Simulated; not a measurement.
Spectroscopic constants of Cl2, closed-shell singlet (the spin of the measured ground state).

The constants come from a fifth-degree fit in 1/R (seven points, main isotopes). Runs in def2 and cc sets follow the lowest solution found near the PBE0 minimum. The singlet is held restricted.

Frozen-core correlation. CBS: X⁻³ extrapolation of the correlation energy, Hartree–Fock from the larger set.

The values were computed with an electronic-structure code (Gaussian basis) for Hartree–Fock, density functionals and correlated methods. Each number belongs to the level named beside it.

Quantity: r_e, from seven points a level.

Costs are ratios of core time to PBE/def2-TZVPP (roughly 7 s), for whole runs (searches for the state included, and forces where a run took them) on one shared machine, so rough; each error counts from the measured 1.9879 Å [Huber and Herzberg (1979), NIST Chemistry WebBook].

A star marks coupled-cluster runs past 200 virtual orbitals, where the program's memory plan changes under this machine's limit, so their costs aren't comparable with smaller runs.

```json
[
 {"level": "PBE/def2-TZVPP", "basis functions": "84", "cost": "×1"},
 {"level": "BHLYP/def2-TZVPP", "basis functions": "84", "cost": "×1"},
 {"level": "CAM-B3LYP/def2-TZVPP", "basis functions": "84", "cost": "×1"},
 {"level": "r2SCAN/def2-TZVPP", "basis functions": "84", "cost": "×1"},
 {"level": "B2PLYP/def2-TZVPP", "basis functions": "84", "cost": "×1"},
 {"level": "CCSD(T)/def2-TZVPP", "basis functions": "84", "cost": "×3"},
 {"level": "CCSD(T)/aug-cc-pV(T+d)Z", "basis functions": "110", "cost": "×6"},
 {"level": "CCSD(T)/def2-QZVPP", "basis functions": "140", "cost": "×10"},
 {"level": "CCSD(T)/CBS(def2-TZVPP, def2-QZVPP)", "basis functions": "-", "cost": "×10"},
 {"level": "CCSD(T)/aug-cc-pV(Q+d)Z", "basis functions": "178", "cost": "×20"},
 {"level": "CCSD(T)/aug-cc-pV(5+d)Z", "basis functions": "272", "cost": "×90*"},
 {"level": "CCSD(T)/CBS(aug-cc-pV(Q+d)Z, aug-cc-pV(5+d)Z)", "basis functions": "-", "cost": "×100*"}
]
```

Problem. Which is the cheapest listed level whose error stays within 0.005 Å?

Solution. BHLYP/def2-TZVPP (-0.001 Å, cost ×1).

Problem. What does the step from CCSD(T)/aug-cc-pV(T+d)Z to CCSD(T)/aug-cc-pV(Q+d)Z cost and buy?

Solution. 110 to 178 functions, cost ×4 (rough); the error goes from 0.021 to 0.009 Å.

Each error (Å): PBE/def2-TZVPP 0.020; BHLYP/def2-TZVPP -0.001; CAM-B3LYP/def2-TZVPP 0.006; r2SCAN/def2-TZVPP 0.008; B2PLYP/def2-TZVPP 0.015; CCSD(T)/def2-TZVPP 0.021; CCSD(T)/aug-cc-pV(T+d)Z 0.021; CCSD(T)/def2-QZVPP 0.008; CCSD(T)/CBS(def2-TZVPP, def2-QZVPP) 0.003; CCSD(T)/aug-cc-pV(Q+d)Z 0.009; CCSD(T)/aug-cc-pV(5+d)Z 0.005; CCSD(T)/CBS(aug-cc-pV(Q+d)Z, aug-cc-pV(5+d)Z) 0.001.

The program is a first-principles code.
